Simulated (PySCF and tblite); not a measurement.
Values are calculated unless marked as measured or tabulated.
1,3,5-Trioxane, C3H6O3, numbered as in [CH2:1]1[O:2][CH2:3][O:4][CH2:5][O:6]1.

Geometries PBE0-D3(BJ)/def2-SVP; weights from B3LYP-D3(BJ)/def2-TZVP energies and GFN2-xTB thermal corrections, with symmetry numbers and mirror pairs. Conformers within 3 kcal/mol (GFN2-xTB free energy) were kept, 8 at most. (PySCF 2.14, tblite 0.8.)

Rotational constants are equilibrium values for the commonest isotopes; dipoles come from the energy level named.

The 6-ring runs over atoms 1–2–3–4–5–6. Of a mirror pair one member is shown.

```json
{"conformer": "1", "shape": "6-ring chair", "symmetry": "C3v", "weight %": "99.8"}
{"conformer": "2", "shape": "6-ring twist-boat (ring torsions 32, -66, 31, 32, -66, 31°)", "symmetry": "C2 (pair)", "weight %": "0.2"}
```

Sets of constants, in random order:

```csv
set,A (MHz),B (MHz),C (MHz),abs μa (D),abs μb (D),abs μc (D)
P,5562,5125,3088,0.70,0.01,0.00
Q,5359,5358,2976,0.00,0.00,1.83
```

Q: Match each set to its conformer.

A: P is conformer 2, Q is conformer 1.

The calculation behind this (12 atoms in its input) took 2 min of wall time on one thread of Arm Neoverse V2. The host was shared, so the time is rough.
